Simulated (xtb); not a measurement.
xtb input (GFN2-xTB):

```bash
xtb mol.xyz --gfn 2 --ohess tight --chrg 0 --uhf 0
```
mol.xyz:
```
3

S      0.00915450    -0.03444497     0.52327335
O      0.02413906     1.30930524    -0.20692138
O     -0.01631126    -1.23938509    -0.22581736
```

End of the output:

```
optimized geometry written to: xtbopt.xyz

           -------------------------------------------------
          | TOTAL ENERGY              -11.367487006316 Eh   |
          | TOTAL ENTHALPY            -11.356793334555 Eh   |
          | TOTAL FREE ENERGY         -11.385011348842 Eh   |
          | GRADIENT NORM               0.000453006161 Eh/α |
          | HOMO-LUMO GAP               3.510839899700 eV   |
           -------------------------------------------------

------------------------------------------------------------------------
------------------------------------------------------------------------
 total:
 SCF:
 ANC optimizer:
 analytical hessian:
```
